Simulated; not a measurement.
in.yaml

```yaml
crystal:
  periodic: [false, false, false]
  atoms:
    - {symbol: Cl, position_ang: [-0.024087, -0.243268, 2.665735]}
    - {symbol: Al, position_ang: [-0.024920, 0.548709, 0.713759]}
    - {symbol: Ga, position_ang: [0.023044, -0.092028, -1.587234]}
    - {symbol: H, position_ang: [-0.079733, 0.234168, -3.075494]}
basis:
  gaussian: {orbitals: 6-31G}
magnetization: {spin_polarized: false, initial_magnetization: 3}
correlation: {method: bccd_t, electrons: outside_noble_gas}
```

```sh
$ dft run in.yaml --threads 1 --pin off --events-out ev --progress --plain --max-ram 2393MiB
```

(1) One thing in this input was set wrong on purpose, beside settings that are merely unusual. What is the gravest fault, and what does the program do?

Results:

(1) Multiplicity of wrong parity. How the run ends: refused.
```
Error: a molecule whose nuclei and cores have a total charge of 62 cannot have a net charge of 0 together with 3 unpaired electrons
```

Run time: the BCCD(T)/6-31G run behind this (4 atoms in its input) lasted 0.03 s of wall time on one thread of Arm Neoverse V2. The host was shared with other jobs. The program was a development build.
